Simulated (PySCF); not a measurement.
# H2O: NMR shifts at several levels of theory

How much do the NMR shifts of H2O (`O`) depend on the level of theory, and what does each level cost?

The runs use PySCF 2.14.0, with density-fitted response routines of our own; the level of theory stands in each step. All values are computed, except where a source is named. Atoms count from 0, in the outputs and in this text.

## (1) The molecule as given

3 atoms, charge 0, multiplicity 1; geometry from: GFN2-xTB.

Bonds of the start (Å): O0–H1 0.96, O0–H2 0.96.

## (2) Shielding tensors: X3LYP/def2-TZVP

Job settings and geometry (Å):

```
{"job": {"kind": "nmr", "xc": "X3LYP", "basis": "def2-TZVP", "pop": false}, "charge": 0, "multiplicity": 1}
O      0.004291     0.378521    -0.002555
H     -0.768585    -0.189524    -0.011120
H      0.775774    -0.191535     0.001121
```

With the program's defaults for keys left out, this is: GIAO X3LYP/def2-TZVP NMR shielding, non-relativistic, gas phase.

Launch:

```
$ OMP_NUM_THREADS=1 python probes_run.py task.json out
```

One launch serves the whole session: the jobs run in the order shown.

The log of the run:

```text
coarse grid: 2328 points
cycle   1  E = -76.3463573682  dE =  1.524e-02  |g| = 7.093e-01  |ddm| = 9.547e-01
cycle   2  E = -76.2170595082  dE =  1.293e-01  |g| = 1.112e+00  |ddm| = 9.201e-01
cycle   3  E = -76.4345257202  dE = -2.175e-01  |g| = 3.016e-02  |ddm| = 5.915e-01
cycle   4  E = -76.4346908083  dE = -1.651e-04  |g| = 5.733e-03  |ddm| = 1.577e-02
cycle   5  E = -76.4346956230  dE = -4.815e-06  |g| = 6.890e-04  |ddm| = 2.166e-03
final grid: 21952 points
cycle   6  E = -76.4331987875  dE = -1.572e-05  |g| = 1.394e-03  |ddm| = 5.800e-03
cycle   7  E = -76.4331986614  dE =  1.261e-07  |g| = 1.621e-03  |ddm| = 1.192e-03
cycle   8  E = -76.4331990717  dE = -4.102e-07  |g| = 2.712e-04  |ddm| = 8.195e-04
cycle   9  E = -76.4331990835  dE = -1.180e-08  |g| = 2.641e-05  |ddm| = 1.346e-04
cycle  10  E = -76.4331990836  dE = -1.232e-10  |g| = 2.158e-06  |ddm| = 1.302e-05
converged SCF energy = -76.4331990836

GIAO shielding tensors (ppm)
atom      isotropic    diamagn.    paramagn.     s11        s22        s33       span
  0 O      333.147     386.157     -53.010    307.412    333.280    358.750     51.337
  1 H       31.584      29.815       1.769     24.611     26.132     44.009     19.399
  2 H       31.583      29.812       1.771     24.610     26.132     44.007     19.398
```

It took 0.4 s on 1 thread, shared host.

The references, computed at this level on geometries of the same kind, shield at (ppm): 1H TMS 32.09, 17O H2O 333.1. Their shielding less the atom's gives the shift. The references are single molecules in the gas phase, so shifts against H2O, NH3, PH3, H3PO4 or CFCl3 are not on the usual liquid scales and can be off by tens of ppm. This molecule is itself the reference for 17O, where its shift is zero by definition. Atoms listed in one row are averaged.

```
 atoms            environment  σ (ppm)  δ (ppm)
H1, H2  hydrogen on an oxygen    31.58     0.51
    O0   oxygen bonded to 2 H    333.1      0.0
```

## (3) Shielding tensors: PW91/def2-TZVP

Job settings and geometry (Å):

```
{"job": {"kind": "nmr", "xc": "PW91", "basis": "def2-TZVP", "pop": false}, "charge": 0, "multiplicity": 1}
O      0.004291     0.378521    -0.002555
H     -0.768585    -0.189524    -0.011120
H      0.775774    -0.191535     0.001121
```

Method: GIAO PW91/def2-TZVP NMR shielding, non-relativistic, gas phase.

The log of the run:

```text
coarse grid: 2328 points
cycle   1  E = -76.3217164038  dE =  6.908e-02  |g| = 8.088e-01  |ddm| = 9.699e-01
cycle   2  E = -75.9606644956  dE =  3.611e-01  |g| = 1.588e+00  |ddm| = 1.368e+00
cycle   3  E = -76.4357103823  dE = -4.750e-01  |g| = 4.899e-02  |ddm| = 1.034e+00
cycle   4  E = -76.4362007491  dE = -4.904e-04  |g| = 1.000e-02  |ddm| = 3.582e-02
cycle   5  E = -76.4362166720  dE = -1.592e-05  |g| = 1.372e-03  |ddm| = 4.182e-03
cycle   6  E = -76.4362170365  dE = -3.645e-07  |g| = 6.759e-05  |ddm| = 9.049e-04
final grid: 21952 points
cycle   7  E = -76.4344729427  dE = -2.587e-05  |g| = 1.518e-03  |ddm| = 9.371e-03
cycle   8  E = -76.4344732081  dE = -2.654e-07  |g| = 5.846e-04  |ddm| = 9.836e-04
cycle   9  E = -76.4344732266  dE = -1.849e-08  |g| = 4.644e-04  |ddm| = 4.202e-04
cycle  10  E = -76.4344732612  dE = -3.464e-08  |g| = 4.673e-05  |ddm| = 2.324e-04
cycle  11  E = -76.4344732616  dE = -3.906e-10  |g| = 3.412e-06  |ddm| = 2.481e-05
converged SCF energy = -76.4344732616

GIAO shielding tensors (ppm)
atom      isotropic    diamagn.    paramagn.     s11        s22        s33       span
  0 O      334.513     386.049     -51.537    308.150    336.967    358.421     50.271
  1 H       31.773      29.924       1.849     24.863     26.427     44.028     19.165
  2 H       31.772      29.921       1.851     24.863     26.427     44.026     19.164
```

It took 0.4 s on 1 thread, shared host.

In short: δ O0 0.0, H1 0.13 ppm (means over like atoms).

## (4) Shielding tensors: HF/cc-pVDZ

Job settings and geometry (Å):

```
{"job": {"kind": "nmr", "xc": "HF", "basis": "cc-pVDZ", "pop": false}, "charge": 0, "multiplicity": 1}
O      0.004291     0.378521    -0.002555
H     -0.768585    -0.189524    -0.011120
H      0.775774    -0.191535     0.001121
```

Level: GIAO HF/cc-pVDZ NMR shielding, non-relativistic, gas phase.

The log of the run:

```text
final grid: 21952 points
cycle   1  E = -75.9878598004  dE = -1.364e-01  |g| = 4.469e-01  |ddm| = 2.567e+00
cycle   2  E = -76.0174331275  dE = -2.957e-02  |g| = 2.273e-01  |ddm| = 8.966e-01
cycle   3  E = -76.0262345013  dE = -8.801e-03  |g| = 2.437e-02  |ddm| = 2.982e-01
cycle   4  E = -76.0264021511  dE = -1.676e-04  |g| = 5.765e-03  |ddm| = 4.900e-02
cycle   5  E = -76.0264154220  dE = -1.327e-05  |g| = 9.507e-04  |ddm| = 1.580e-02
cycle   6  E = -76.0264158655  dE = -4.434e-07  |g| = 1.413e-04  |ddm| = 2.394e-03
cycle   7  E = -76.0264158759  dE = -1.039e-08  |g| = 1.289e-05  |ddm| = 4.742e-04
cycle   8  E = -76.0264158759  dE = -7.709e-11  |g| = 2.384e-06  |ddm| = 3.840e-05
converged SCF energy = -76.0264158759

GIAO shielding tensors (ppm)
atom      isotropic    diamagn.    paramagn.     s11        s22        s33       span
  0 O      346.671     380.351     -33.680    327.811    345.104    367.098     39.287
  1 H       31.135      31.445      -0.310     23.959     25.242     44.203     20.244
  2 H       31.134      31.440      -0.306     23.958     25.241     44.201     20.243
```

It took 0.1 s on 1 thread, shared host.

Key values: δ O0 0.0, H1 1.11 ppm (means over like atoms).

## (5) Nuclear shieldings: LDA/cc-pVDZ

Job settings and geometry (Å):

```
{"job": {"kind": "nmr", "xc": "LDA", "basis": "cc-pVDZ", "pop": false}, "charge": 0, "multiplicity": 1}
O      0.004291     0.378521    -0.002555
H     -0.768585    -0.189524    -0.011120
H      0.775774    -0.191535     0.001121
```

With the program's defaults for keys left out, this is: GIAO LDA/cc-pVDZ NMR shielding, non-relativistic, gas phase.

The log of the run:

```text
coarse grid: 2328 points
cycle   1  E = -75.7429578915  dE =  8.256e-02  |g| = 7.952e-01  |ddm| = 2.951e+00
cycle   2  E = -75.5075444966  dE =  2.354e-01  |g| = 1.358e+00  |ddm| = 2.377e+00
cycle   3  E = -75.8575755770  dE = -3.500e-01  |g| = 3.522e-02  |ddm| = 1.526e+00
cycle   4  E = -75.8578376966  dE = -2.621e-04  |g| = 6.842e-03  |ddm| = 4.870e-02
cycle   5  E = -75.8578449311  dE = -7.234e-06  |g| = 1.024e-03  |ddm| = 7.321e-03
final grid: 21952 points
cycle   6  E = -75.8544748819  dE = -8.946e-06  |g| = 3.853e-03  |ddm| = 1.966e-02
cycle   7  E = -75.8544698164  dE =  5.065e-06  |g| = 6.626e-03  |ddm| = 1.176e-02
cycle   8  E = -75.8544775460  dE = -7.730e-06  |g| = 1.093e-04  |ddm| = 7.529e-03
cycle   9  E = -75.8544775482  dE = -2.195e-09  |g| = 1.140e-05  |ddm| = 1.861e-04
cycle  10  E = -75.8544775483  dE = -2.242e-11  |g| = 1.976e-06  |ddm| = 1.783e-05
converged SCF energy = -75.8544775483

GIAO shielding tensors (ppm)
atom      isotropic    diamagn.    paramagn.     s11        s22        s33       span
  0 O      351.495     380.633     -29.138    331.495    357.551    365.438     33.943
  1 H       31.378      31.377       0.002     24.460     25.897     43.778     19.317
  2 H       31.377      31.371       0.006     24.460     25.896     43.776     19.316
```

Run time: 0.2 s. Hardware: 1 thread, shared host.

In short: δ O0 0.0, H1 -0.11 ppm (means over like atoms).

## (6) Nuclear shieldings: PBE/cc-pVDZ

Job settings and geometry (Å):

```
{"job": {"kind": "nmr", "xc": "PBE", "basis": "cc-pVDZ", "pop": false}, "charge": 0, "multiplicity": 1}
O      0.004291     0.378521    -0.002555
H     -0.768585    -0.189524    -0.011120
H      0.775774    -0.191535     0.001121
```

Level: GIAO PBE/cc-pVDZ NMR shielding, non-relativistic, gas phase.

The log of the run:

```text
coarse grid: 2328 points
cycle   1  E = -76.2239616336  dE =  7.932e-02  |g| = 7.808e-01  |ddm| = 3.011e+00
cycle   2  E = -76.0065062698  dE =  2.175e-01  |g| = 1.308e+00  |ddm| = 2.366e+00
cycle   3  E = -76.3347804196  dE = -3.283e-01  |g| = 3.490e-02  |ddm| = 1.510e+00
cycle   4  E = -76.3350399776  dE = -2.596e-04  |g| = 6.300e-03  |ddm| = 4.495e-02
cycle   5  E = -76.3350461621  dE = -6.185e-06  |g| = 9.637e-04  |ddm| = 7.015e-03
final grid: 21952 points
cycle   6  E = -76.3331022106  dE = -1.298e-05  |g| = 2.495e-03  |ddm| = 1.934e-02
cycle   7  E = -76.3331007310  dE =  1.480e-06  |g| = 3.798e-03  |ddm| = 7.658e-03
cycle   8  E = -76.3331032576  dE = -2.527e-06  |g| = 2.633e-04  |ddm| = 4.671e-03
cycle   9  E = -76.3331032709  dE = -1.326e-08  |g| = 1.353e-05  |ddm| = 3.061e-04
cycle  10  E = -76.3331032709  dE = -3.706e-11  |g| = 9.810e-07  |ddm| = 2.552e-05
converged SCF energy = -76.3331032709

GIAO shielding tensors (ppm)
atom      isotropic    diamagn.    paramagn.     s11        s22        s33       span
  0 O      343.463     379.394     -35.930    322.177    349.545    358.667     36.490
  1 H       31.872      31.790       0.083     25.093     26.731     43.793     18.700
  2 H       31.871      31.785       0.087     25.092     26.731     43.791     18.699
```

It took 0.2 s on 1 thread, shared host.

This run: δ O0 0.0, H1 -0.24 ppm (means over like atoms).

## (7) NMR shieldings: BLYP/cc-pVDZ

Job settings and geometry (Å):

```
{"job": {"kind": "nmr", "xc": "BLYP", "basis": "cc-pVDZ", "pop": false}, "charge": 0, "multiplicity": 1}
O      0.004291     0.378521    -0.002555
H     -0.768585    -0.189524    -0.011120
H      0.775774    -0.191535     0.001121
```

With the program's defaults for keys left out, this is: GIAO BLYP/cc-pVDZ NMR shielding, non-relativistic, gas phase.

The log of the run:

```text
coarse grid: 2328 points
cycle   1  E = -76.2766586592  dE =  9.454e-02  |g| = 8.210e-01  |ddm| = 3.062e+00
cycle   2  E = -76.0104236769  dE =  2.662e-01  |g| = 1.416e+00  |ddm| = 2.528e+00
cycle   3  E = -76.3988686175  dE = -3.884e-01  |g| = 3.774e-02  |ddm| = 1.641e+00
cycle   4  E = -76.3991811828  dE = -3.126e-04  |g| = 7.007e-03  |ddm| = 5.195e-02
cycle   5  E = -76.3991889310  dE = -7.748e-06  |g| = 1.020e-03  |ddm| = 8.072e-03
final grid: 21952 points
cycle   6  E = -76.3976610634  dE = -1.238e-05  |g| = 2.502e-03  |ddm| = 1.914e-02
cycle   7  E = -76.3976590360  dE =  2.027e-06  |g| = 4.235e-03  |ddm| = 7.601e-03
cycle   8  E = -76.3976622323  dE = -3.196e-06  |g| = 1.455e-04  |ddm| = 4.949e-03
cycle   9  E = -76.3976622357  dE = -3.420e-09  |g| = 1.271e-05  |ddm| = 1.853e-04
cycle  10  E = -76.3976622357  dE = -3.344e-11  |g| = 1.128e-06  |ddm| = 2.650e-05
converged SCF energy = -76.3976622357

GIAO shielding tensors (ppm)
atom      isotropic    diamagn.    paramagn.     s11        s22        s33       span
  0 O      342.377     379.199     -36.823    321.317    349.499    356.313     34.996
  1 H       31.921      31.791       0.129     25.198     26.893     43.671     18.474
  2 H       31.920      31.786       0.134     25.197     26.893     43.670     18.472
```

It took 0.2 s on 1 thread, shared host.

This run: δ O0 0.0, H1 -0.15 ppm (means over like atoms).

(Part 1 of 2 ends here.)
